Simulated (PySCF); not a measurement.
Lewis adducts of In(H)3. All species are isolated molecules in the gas phase. One relaxed conformer stands for each flexible species; it need not be the lowest. Strings in code marks are SMILES.

These are B3LYP-D3(BJ)/def2-TZVP // PBE0-D4/def2-SVP in PySCF values and carry that method's errors. All candidates: neutral, multiplicity 1. B3LYP has the VWN-RPA correlation part, as in Gaussian. Excitations are Tamm–Dancoff values on a coarser integration grid. The basis has no diffuse functions, so Rydberg states are missing or too high.

The T1 excitation (TDA) comes out as 5.46 eV and the HOMO comes out as -7.25 eV. The S1 excitation (TDA) comes out as 5.81 eV.

Q: Say which member has these values.
A) [In(H)3(CH3OH)]
B) [In(H)3(NH3)]
C) `COC`
D) [In(H)3(S(CH3)2)]

A: D, [In(H)3(S(CH3)2)]. The others give [In(H)3(CH3OH)]: 5.12 eV, -7.24 eV, 5.40 eV; `COC`: 6.89 eV, -7.21 eV, 7.14 eV; [In(H)3(NH3)]: 5.18 eV, -7.11 eV, 5.38 eV
